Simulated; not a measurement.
Input (r2SCAN/def2-TZVPD):

Input:
```yaml
crystal:
  periodic: [false, false, false]
  atoms:
    - {symbol: Cl, position_ang: [-0.00000000, -0.00000000, -0.07122178]}
    - {symbol: H, position_ang: [0.00000000, 0.00000000, 1.21077034]}
basis:
  gaussian:
    orbitals: def2-TZVPD
hamiltonian:
  xc: {name: r2SCAN}
magnetization: {spin_polarized: true, initial_magnetization: 2}
```

Output:

```
Functional definition: r2SCAN
integrals: 0.01 GiB planned
331 factors; their error is unknown
mean field: 0.12 GiB planned
mean field evaluation 1: about -12530.9445 eV, gradient 9.2e0 eV
mean field evaluation 2: about -12531.2096 eV, gradient 7.6e0 eV
mean field evaluation 4: about -12531.5544 eV, gradient 2.6e-1 eV
mean field evaluation 8: about -12531.5474 eV, gradient 1.2e-2 eV
mean field evaluation 16: about -12531.5448 eV, gradient 3.0e-1 eV
mean field -12531.54736128 eV, -460.5258713393 hartree, gradient 4.6e-5 eV, S^2 2.006324; 1 other end points of the search recorded, 0 dependent functions left out
reference -12531.54737425 eV, -460.5258718159 hartree; 10, 8 occupied and 45, 47 virtual orbitals, 331 factors
Total energy: -12531.54737425 eV, -460.5258718159 hartree
```
